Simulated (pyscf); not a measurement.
Thermochemistry of product channels of H₂P–GaH₂ + PH₃ on the singlet surface, in eV, from ωB97M-D3(BJ)/def2-TZVP energies (ideal gas, 1 atm, RRHO with modes under 100 cm⁻¹ raised to 100, one conformer, R ln 2 for chiral ones without a mode under 150 cm⁻¹). Single points on ωB97X-D3(BJ)/def2-SVP structures (PySCF, gas phase).

```csv
products,ΔE,ΔH(298 K),ΔG(600 K),ΔG(1200 K)
H₂P–GaH–PH₂ + hydrogen (H₂),-0.25,-0.29,-0.13,-0.06
H₂P–PH–GaH₂ + hydrogen (H₂),+0.13,+0.08,+0.32,+0.48
```

These are energies of the channels, which say nothing of barriers. Elements up to Kr have no core potential and no relativistic terms here.
